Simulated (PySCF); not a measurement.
Gas-phase reaction: ethylsilane + 2 C₃H₄ (cyclic) = (CH₃)₃SiH + C₅H₆ (cyclopentadiene)

Method: PySCF energies plus ideal-gas RRHO corrections (1 bar). † marks an energy on the PBE0/def2-TZVP geometry and frequencies; other levels use their own. CCSD(T) freezes the core. 6-31G* has spherical d functions here. All species are closed-shell singlets. B3LYP is the form with VWN-RPA correlation. CCSD(T) isn't extrapolated to the basis-set limit. The harmonic model lacks anharmonicity and excited electronic states, which grow with temperature; levels with a mode under 35 cm⁻¹ are left out. Internal rotation in ethylsilane, (CH₃)₃SiH is treated as a harmonic vibration of one conformer, which makes the entropy rough.

ΔH° and ΔS° at 298 K: B3LYP/6-31G* -522 kJ, -178 J/K; CCSD(T)/def2-SVP† -515 kJ, -178 J/K; HF/def2-TZVP† -522 kJ, -178 J/K.

With the heat capacities included, give log10 K (1 bar) at 500, 600, 800, 1400, 2000 K from B3LYP/6-31G*, CCSD(T)/def2-SVP†, HF/def2-TZVP†.


```csv
T (K),B3LYP/6-31G*,CCSD(T)/def2-SVP†,HF/def2-TZVP†
500,45.2,44.5,45.2
600,36.2,35.6,36.2
800,24.9,24.5,24.9
1400,10.5,10.2,10.5
2000,4.8,4.6,4.8
```
